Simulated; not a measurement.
# Strength of the C–S bond: C2H2S → C2H + HS

Species: C2H2S `C#CS`, singlet; C2H `[C]#C`, doublet; HS, doublet. 

Shapes, held fixed at every level: PBE0-D4/def2-TZVP. Programs: an electronic-structure code. The zero-point and thermal change to 298 K, harmonic and unscaled (PBE0-D4/def2-TZVP), is -11.0 kJ/mol.

(1) Estimate ΔH(298 K) of this reaction.

Results:

(1) B2PLYP/def2-TZVPP gives ΔH(298 K) = +454.3 kJ/mol; the levels span +287.2 to +478.1. The median of the levels is +454.3. Hartree–Fock misses the correlation of the pair that is broken and comes out low. No measured value is set beside it here. Spin contamination: C2H (⟨S²⟩ up to 1.11). Open shells run unrestricted unless RO is named. Core time is wall time times threads, on shared x86 and Arm servers, and rough.

```
                level                    kind  ΔH(298 K) (kJ/mol) core time (sum over the molecules)
          HF/def2-SVP            Hartree–Fock              +287.2                                  –
        HF/def2-TZVPP            Hartree–Fock              +294.1                                  –
    PBE-D4/def2-TZVPP                     GGA              +478.1                               10 s
  B3LYP-D4/def2-TZVPP           global hybrid              +454.6                              9.3 s
r2SCAN0-D4/def2-TZVPP           global hybrid              +441.0                               12 s
   wB97M-V/def2-TZVPP  range-separated hybrid              +470.2                               31 s
    B2PLYP/def2-TZVPP           double hybrid              +454.3                              9.9 s
```

Timing: 24 timed runs behind this (inputs of 2 to 5 atoms) needed 0.41 to 43 s of wall time each (median 2 s), on 2 threads of AMD EPYC 7R13 (where recorded). Of these: B3LYP-D4/def2-TZVPP single point (3 runs), 0.86 to 2.5 s each; wB97M-V/def2-TZVPP single point (3 runs), 2.2 to 7.5 s each. The times give a sense of scale, and aren't a controlled comparison. Some hosts were shared, and the program was a development build.
